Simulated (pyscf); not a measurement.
Four-centre exchange: H₃C–CH=NH + hydrogen (H₂) → H₃C–CH=NH + hydrogen (H₂)

Gas phase, singlet surface, charge 0. Bonds broken: N3–H8, H9–H10. Bonds formed: N3–H9, H8–H10. Structures and frequencies: ωB97X-D3(BJ)/def2-SVP in PySCF.

Transition state (Å):

```xyz
10

C     -1.8175     0.1113     0.6057
C     -0.3600    -0.0561     0.3507
N      0.1224    -0.2914    -0.8237
H     -2.4206    -0.3001    -0.2164
H     -2.1098    -0.3742     1.5489
H     -2.0521     1.1876     0.7014
H      0.3539     0.0967     1.1684
H     -0.3858    -0.0541    -1.7224
H      1.0831     0.0219    -1.1445
H      0.6564     1.0409    -2.3443
```

One imaginary mode, 1150i cm⁻¹; descent along it reached the two sides named. The exchange also turns the imine from Z (H8 cis to the methyl group) to E (H9 trans). The energies below use one imine isomer for both sides, so their zero reaction energies leave out the small Z/E difference.

```csv
bond,change,reactant side (Å),saddle,product side
N3–H8,breaks,1.028,1.059,2.553
H9–H10,breaks,0.764,1.631,3.9
N3–H9,forms,2.509,1.060,1.025
H8–H10,forms,4.1,1.635,0.763
```

Electronic energies relative to the separated reactants (kcal/mol):

| level | barrier | reaction energy | reverse barrier |
|---|---|---|---|
| ωB97X-D3(BJ)/def2-TZVP | 65.5 | 0.0 | 65.5 |
| PBE/def2-TZVP | 50.4 | 0.0 | 50.4 |
| r²SCAN/def2-TZVP | 54.9 | 0.0 | 54.9 |
| B3LYP-D3(BJ)/def2-TZVP | 57.7 | 0.0 | 57.7 |
| PBE0-D3(BJ)/def2-TZVP | 56.3 | 0.0 | 56.3 |
| M06-2X/def2-TZVP | 65.4 | 0.0 | 65.4 |
| ωB97M-D3(BJ)/def2-TZVP | 63.3 | 0.0 | 63.3 |
| HF/def2-TZVP | 77.6 | 0.0 | 77.6 |

With ωB97M-D3(BJ)/def2-TZVP energies and thermal terms (ideal gas, 1 atm, RRHO with modes under 100 cm⁻¹ raised to 100, one conformer, R ln 2 for chiral ones without a mode under 150 cm⁻¹), in kcal/mol:

```
T (K)   ΔH‡   ΔG‡   ΔH   ΔG
-----  ----  ----  ---  ---
298    63.5  71.7  0.0  0.0
600    63.0  80.2  0.0  0.0
900    62.9  88.8  0.0  0.0
1200   63.2  97.4  0.0  0.0
```

One saddle was located; it need not be the lowest between these sides. The saddle's closed-shell reference is unstable to symmetry breaking; treat the barriers with care.
